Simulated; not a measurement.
An input for C2HF3 (trifluoroethylene)

C2HF3: 6 atoms, total charge 0, spin state singlet. As SMILES, `FC=C(F)F`. The shape was relaxed beforehand at HF/def2-SVP.

```jsonl
{"atom": "F", "x (Å)": "-1.5314", "y (Å)": "-0.2448", "z (Å)": "0.5468"}
{"atom": "C", "x (Å)": "-0.1686", "y (Å)": "-0.0684", "z (Å)": "0.8957"}
{"atom": "C", "x (Å)": "0.4076", "y (Å)": "-0.1878", "z (Å)": "-0.4406"}
{"atom": "F", "x (Å)": "1.0808", "y (Å)": "-1.1634", "z (Å)": "-0.8133"}
{"atom": "F", "x (Å)": "0.2993", "y (Å)": "0.6158", "z (Å)": "-1.3981"}
{"atom": "H", "x (Å)": "-0.0455", "y (Å)": "0.9846", "z (Å)": "1.1634"}
```

Settings wanted:

```json
{
 "basis set": "pcseg-1",
 "core potential": "none",
 "task": "energy",
 "method": "MP2",
 "dispersion": "none",
 "reference": "RHF",
 "relativity": "none",
 "accuracy": "medium",
 "frozen core orbitals": "5"
}
```

Give a job that does this.

One that was run (others would do as well):

input.yaml:
```yaml
crystal:
  periodic: [false, false, false]
  atoms:
    - symbol: F
      position_ang: [-1.531377, -0.244758, 0.546769]
    - symbol: C
      position_ang: [-0.168643, -0.068425, 0.895687]
    - symbol: C
      position_ang: [0.407579, -0.187762, -0.440575]
    - symbol: F
      position_ang: [1.080781, -1.163418, -0.813340]
    - symbol: F
      position_ang: [0.299301, 0.615811, -1.398056]
    - symbol: H
      position_ang: [-0.045541, 0.984552, 1.163415]
basis:
  gaussian: {orbitals: pcseg-1.json}
correlation: {method: mp2}
```

```bash
$ dft run input.yaml --threads 1 --pin off --max-ram 2610MiB --events-out events.jsonl --progress --plain --runs-dir runs
```

(Basis files named in the input come from the Basis Set Exchange and aren't shown.)

Calculated total energy: -375.11706 Eh.

Timing: the run behind this (6 atoms in its input) took 0.81 s on one thread of Arm Neoverse V1. The host was shared with other jobs. The program was a development build.
